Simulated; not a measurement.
in.yaml

```yaml
crystal:
  periodic: [false, false, false]
  atoms:
    - {symbol: Ge, position_ang: [0.000000, -0.041029, 0.851607]}
    - {symbol: Si, position_ang: [0.000000, 0.618777, -1.421905]}
    - {symbol: O, position_ang: [0.000000, -0.956801, -1.503152]}
    - {symbol: H, position_ang: [0.000000, 0.902764, 2.107007]}
basis:
  gaussian: {orbitals: "6-31G*"}
magnetization: {spin_polarized: false, initial_magnetization: 3}
correlation: {method: fic_mrcisd_q, electrons: outside_noble_gas, active_space: {window: {electrons: 5, orbitals: 5}, places: [1, 2]}}
scf: {lower_state_search: light}
```

```sh
$ dft run in.yaml --threads 1 --pin off --events-out ev --progress --plain --max-ram 2393MiB
```

Problem. What does the program do with this input?

Solution. Refused. The input was made wrong on purpose (two definitions of the active space), so the run isn't a sound calculation of what was asked.
```
Error: invalid value for `correlation.active_space`: name one of window, places and ras
```

Timing: the run behind this (4 atoms in its input) lasted 0.03 s of wall time on one thread of Arm Neoverse V1. The host was shared, so the time is rough. The program was a development build.
